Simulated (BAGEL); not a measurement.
# Si2H6O (disiloxane) at HF/3-21G (density fitting with cc-pvqz-jkfit)

Aim: the energy change on altering one bond length of Si2H6O (disiloxane) at HF/3-21G (density fitting with cc-pvqz-jkfit), from 2 runs. 

The results are computed with BAGEL 1.2.2.

4 further runs of the same task are left out: 1 that didn't finish, 3 set aside as unsound or not needed.

### 1 The structure to begin with

The species is Si2H6O (9 atoms), meant as a singlet with charge 0. As SMILES, `[SiH3]O[SiH3]`. The shape is that of a PBE0-D4/def2-TZVP optimisation.

Bond lengths: Si1–O2 1.634 Å, O2–Si3 1.634 Å, Si1–H4 1.487 Å, Si1–H5 1.483 Å, Si1–H6 1.487 Å, Si3–H7 1.483 Å, Si3–H8 1.486 Å, Si3–H9 1.487 Å. Some angles: Si1–O2–Si3 147.2°, O2–Si1–H4 110.2°, O2–Si1–H5 108.3°, O2–Si1–H6 110.2°, O2–Si3–H7 108.3°, O2–Si3–H8 110.2°, O2–Si3–H9 110.2°, H4–Si1–H5 109.6°, H4–Si1–H6 109.0°, H5–Si1–H6 109.6°.

### 2 The energy at HF/3-21G (density fitting with cc-pvqz-jkfit)

job.json

```json
{ "bagel" : [

{
  "title" : "molecule",
  "basis" : "3-21g",
  "df_basis" : "cc-pvqz-jkfit",
  "angstrom" : true,
  "geometry" : [
    { "atom" : "Si", "xyz" : [      -0.710290,       1.052660,      -0.919520 ] },
    { "atom" : "O", "xyz" : [       0.425550,       0.090990,      -0.245380 ] },
    { "atom" : "Si", "xyz" : [       0.775570,      -1.038810,       0.881750 ] },
    { "atom" : "H", "xyz" : [      -1.787270,       0.226580,      -1.525660 ] },
    { "atom" : "H", "xyz" : [      -0.060640,       1.872420,      -1.970220 ] },
    { "atom" : "H", "xyz" : [      -1.306170,       1.942760,       0.111330 ] },
    { "atom" : "H", "xyz" : [       2.224270,      -1.343130,       0.800010 ] },
    { "atom" : "H", "xyz" : [      -0.009310,      -2.275600,       0.628780 ] },
    { "atom" : "H", "xyz" : [       0.448290,      -0.527870,       2.238910 ] }
  ]
},

{ "title" : "hf", "charge" : 0 },

{ "title" : "print", "file" : "orbitals.molden", "orbitals" : true }

]}
```

Started as:

```sh
$ BAGEL_NUM_THREADS=1 BAGEL job.json > job.out
```

The log of the run:

```text
* using 1 threads per process

  ===============================================================
  ===============================================================

  *** Geometry ***

  { "atom" : "Si", "xyz" : [     -1.342254,      1.989239,     -1.737641 ] },
  { "atom" : "O", "xyz" : [      0.804173,      0.171946,     -0.463701 ] },
  { "atom" : "Si", "xyz" : [      1.465615,     -1.963066,      1.666266 ] },
  { "atom" : "H", "xyz" : [     -3.377451,      0.428174,     -2.883080 ] },
  { "atom" : "H", "xyz" : [     -0.114593,      3.538361,     -3.723176 ] },
  { "atom" : "H", "xyz" : [     -2.468304,      3.671284,      0.210383 ] },
  { "atom" : "H", "xyz" : [      4.203261,     -2.538148,      1.511800 ] },
  { "atom" : "H", "xyz" : [     -0.017593,     -4.300261,      1.188222 ] },
  { "atom" : "H", "xyz" : [      0.847145,     -0.997530,      4.230927 ] },

  Number of auxiliary basis functions:      708

  Since a DF basis is specified, we compute 2- and 3-index integrals:
    o Being stored without compression. Storage requirement is 0.013 GB

  Number of basis functions:       47
  Number of electrons      :       42

    * METHOD: MOLECULE                             0.41

  *** RHF ***

  === Nuclear Repulsion ===
   159.4190289147

      * DIIS with orbital gradients will be used.

  === RHF iteration (3-21g) ===
      0       -652.67614463          0.02412979           0.06
      1       -652.74466240          0.01630523           0.06
      2       -652.78442307          0.00121106           0.06
      3       -652.78492965          0.00007798           0.06
      4       -652.78493376          0.00002255           0.06
      5       -652.78493404          0.00000514           0.06
      6       -652.78493406          0.00000124           0.06
      7       -652.78493406          0.00000014           0.06
      8       -652.78493406          0.00000004           0.06
      9       -652.78493406          0.00000002           0.06
     10       -652.78493406          0.00000000           0.06
    * SCF iteration converged.

    * Permanent dipole moment:
           (    0.257537,     0.054706,    -0.148892) a.u.

    * METHOD: HF                                   0.79

    * METHOD: PRINT                                0.00

  ===============================================================
```

Run time: 1.4 s. Hardware: 1 thread of Arm Neoverse V2, shared host.

### 3 The distorted shape

input.json

```json
{ "bagel": [

{
  "title": "molecule",
  "basis": "3-21g",
  "df_basis": "cc-pvqz-jkfit",
  "angstrom": "true",
  "geometry": [
    { "atom": "Si", "xyz": [      -0.880661,       1.196907,      -1.020638 ] },
    { "atom": "O", "xyz": [       0.425550,       0.090990,      -0.245380 ] },
    { "atom": "Si", "xyz": [       0.775570,      -1.038810,       0.881750 ] },
    { "atom": "H", "xyz": [      -1.957641,       0.370827,      -1.626778 ] },
    { "atom": "H", "xyz": [      -0.231011,       2.016667,      -2.071338 ] },
    { "atom": "H", "xyz": [      -1.476541,       2.087007,       0.010212 ] },
    { "atom": "H", "xyz": [       2.224270,      -1.343130,       0.800010 ] },
    { "atom": "H", "xyz": [      -0.009310,      -2.275600,       0.628780 ] },
    { "atom": "H", "xyz": [       0.448290,      -0.527870,       2.238910 ] }
  ]
},

{
  "title": "hf",
  "charge": 0
},

{
  "title": "print",
  "file": "orbitals.molden",
  "orbitals": "true"
}

]}
```

Started as:

```sh
$ BAGEL_NUM_THREADS=1 BAGEL input.json > input.out
```

The log of the run:

```text
* using 1 threads per process

  ===============================================================
  ===============================================================

  *** Geometry ***

  { "atom" : "Si", "xyz" : [     -1.664208,      2.261826,     -1.928726 ] },
  { "atom" : "O", "xyz" : [      0.804173,      0.171946,     -0.463701 ] },
  { "atom" : "Si", "xyz" : [      1.465615,     -1.963066,      1.666266 ] },
  { "atom" : "H", "xyz" : [     -3.699405,      0.700761,     -3.074165 ] },
  { "atom" : "H", "xyz" : [     -0.436548,      3.810948,     -3.914262 ] },
  { "atom" : "H", "xyz" : [     -2.790258,      3.943872,      0.019298 ] },
  { "atom" : "H", "xyz" : [      4.203261,     -2.538148,      1.511800 ] },
  { "atom" : "H", "xyz" : [     -0.017593,     -4.300261,      1.188222 ] },
  { "atom" : "H", "xyz" : [      0.847145,     -0.997530,      4.230927 ] },

  Number of auxiliary basis functions:      708

  Since a DF basis is specified, we compute 2- and 3-index integrals:
    o Being stored without compression. Storage requirement is 0.013 GB

  Number of basis functions:       47
  Number of electrons      :       42

    * METHOD: MOLECULE                             0.45

  *** RHF ***

  === Nuclear Repulsion ===
   151.3241390514

      * DIIS with orbital gradients will be used.

  === RHF iteration (3-21g) ===
      0       -652.63233091          0.02645551           0.07
      1       -652.70111684          0.01987304           0.06
      2       -652.76254504          0.00141268           0.06
      3       -652.76319434          0.00014572           0.07
      4       -652.76320420          0.00005425           0.06
      5       -652.76320556          0.00001086           0.06
      6       -652.76320564          0.00000176           0.06
      7       -652.76320564          0.00000028           0.07
      8       -652.76320564          0.00000014           0.07
      9       -652.76320564          0.00000005           0.07
     10       -652.76320564          0.00000001           0.07
    * SCF iteration converged.

    * Permanent dipole moment:
           (    0.555458,    -0.270132,     0.108084) a.u.

    * METHOD: HF                                   0.85

    * METHOD: PRINT                                0.00

  ===============================================================
```

Run time: 1.5 s. Hardware: 1 thread of Arm Neoverse V2, shared host.

### 4 Summary of results

Level: HF/3-21G (density fitting with cc-pvqz-jkfit).

```
                                                          quantity          value
                                         first shape: total energy  -652.78493 Eh
                                        first shape: dipole moment         0.77 D
                                          first shape: HOMO energy      -11.85 eV
                                          first shape: LUMO energy        4.06 eV
                                        first shape: HOMO–LUMO gap       15.91 eV
                                     distorted shape: total energy  -652.76321 Eh
                                    distorted shape: dipole moment         1.59 D
                                      distorted shape: HOMO energy      -11.50 eV
                                      distorted shape: LUMO energy        3.61 eV
                                    distorted shape: HOMO–LUMO gap       15.11 eV
energy change with the Si1–O2 bond stretched from 1.634 to 1.879 Å       0.591 eV
```

With the Si1–O2 bond stretched from 1.634 to 1.879 Å the energy rises by 0.59 eV (13.6 kcal/mol). The first shape isn't relaxed at this level, so the change isn't measured from a minimum.
